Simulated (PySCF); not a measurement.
Computed with PySCF 2.14.0, delta-SCF UKS SCAN, pcX-2 on the ionised atom, pcseg-1 elsewhere, spin-free X2C. Geometries: GFN2-xTB; isolated species, one conformer each. Values against the vacuum level.

Question: Rank by computed C 1s binding energy, lowest first.
A. C1 in `[CH3:1][C@H:2]([OH:3])[C:4]#[N:5]`
B. C4 in `[CH3:1][CH:2]([CH3:3])[C:4](=[O:5])[Cl:6]`
C. C3 in `[CH2:1]=[CH:2][C:3]([NH2:4])=[O:5]`
D. C3 in `[N:1]#[C:2][CH-:3][C:4]([F:5])([F:6])[F:7]`

Answer: D (285.38 eV), A (291.54 eV), C (293.84 eV), B (294.83 eV).

From the lowest up, the atoms are bonded to: 2 C and H in a species of charge -1 (285.38); C and 3 H (291.54); O (double bond), N and C (293.84); O (double bond), Cl and C (294.83).

Question: Rank by computed O 1s binding energy, lowest first.
A. Oxygen in `O=C1C=CC=C1`
B. Oxygen in `C[C@H](O)C#N`
C. Oxygen in `C(C(=O)Cl)(C)C`
D. Oxygen in `C=CC(N)=O`

Answer: D (536.80 eV), A (538.07 eV), C (538.67 eV), B (539.55 eV).

From the lowest up, the atoms are bonded to: C (double bond) (536.80); C (double bond) (538.07); C (double bond) (538.67); C and H (539.55).

Question: Rank by computed N 1s binding energy, lowest first.
A. Nitrogen in `N#C[C@H](C)O`
B. Nitrogen in `C=CC(N)=O`
C. Nitrogen in `N[SiH2][SiH2]P`
D. Nitrogen in `C(F)([CH-]C#N)(F)F`

Answer: D (398.95 eV), C (404.64 eV), A (405.37 eV), B (406.00 eV).

From the lowest up, the atoms are bonded to: C (triple bond) in a species of charge -1 (398.95); 2 H and Si (404.64); C (triple bond) (405.37); C and 2 H (406.00).

The basis sets have no added diffuse functions, a weakness for anions.

Cost: 6 timed runs behind this (inputs of 8 to 13 atoms) needed 17 to 86 s of wall time each (median 42 s), on one thread of Arm Neoverse V1 or Intel Xeon Platinum 8375C (where recorded). Some hosts were shared with other jobs.
